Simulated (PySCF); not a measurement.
**How long do these jobs take?**

Single jobs in PySCF with density fitting, those on clusters of several parts including the runs of the parts alone, on shared hosts, each launched as `OMP_NUM_THREADS=1 python cluster_run.py task.json out`; times are rough.

```tsv
system (of a reaction: its main species)	parts or species	job	basis functions	threads × CPU	wall time	peak memory (GiB)
carbon dioxide and cyanide	2	spin-spin couplings, B3LYP/aug-pcJ-1	180	1 × AMD EPYC 9R45 96-Core	7.9 s	0.88
bromotrifluoromethane and acetonitrile	2	interaction energy with counterpoise and decomposition, wB97M-D3(BJ)/def2-SVPD	214	1 × AMD EPYC 9R45 96-Core	36 s	0.87
Zn2+ and 2 × water	3	vibrations by differences of gradients, PBE0-D3(BJ)/def2-SVPD	112	1 × AMD EPYC 9R45 96-Core	110 s	0.56
Li+ and 4 × hydrogen fluoride	5	excited states, CAM-B3LYP/def2-SVPD, 6 singlets, 2 triplets, polarisability	136	1 × AMD EPYC 9R45 96-Core	8 s	0.62
B4H7N3	1	core levels, SCAN, 5 core holes	164	1 × AMD EPYC 9R45 96-Core	35 s	0.61
```

```json
{"system (of a reaction: its main species)": "carbon disulfide and dimethyl ether", "parts or species": "2", "job": "NMR shieldings, PBE0/pcSseg-1, charges and field gradients", "basis functions": "146", "threads × CPU": "1 × AMD EPYC 9R45 96-Core"}
{"system (of a reaction: its main species)": "LiCl and methanimine", "parts or species": "2", "job": "CCSD(T) and MP2 interaction energies, CCSD(T) in aug-cc-pVDZ, MP2 up to aug-cc-pVTZ", "basis functions": "257", "threads × CPU": "1 × AMD EPYC 9R45 96-Core"}
{"system (of a reaction: its main species)": "C5H16O2Si6", "parts or species": "3", "job": "reaction energy, PBE-D4/def2-SVP", "basis functions": "286", "threads × CPU": "1 × AMD EPYC 9R45 96-Core"}
```

**Question.** Estimate wall time and peak memory of the jobs in the second table.

**Answer.** carbon disulfide and dimethyl ether, NMR shieldings: 10 s, 0.86 GiB; LiCl and methanimine, CCSD(T) and MP2 interaction energies: 79 s, 2.1 GiB; C5H16O2Si6, reaction energy: 2 min, 0.68 GiB.
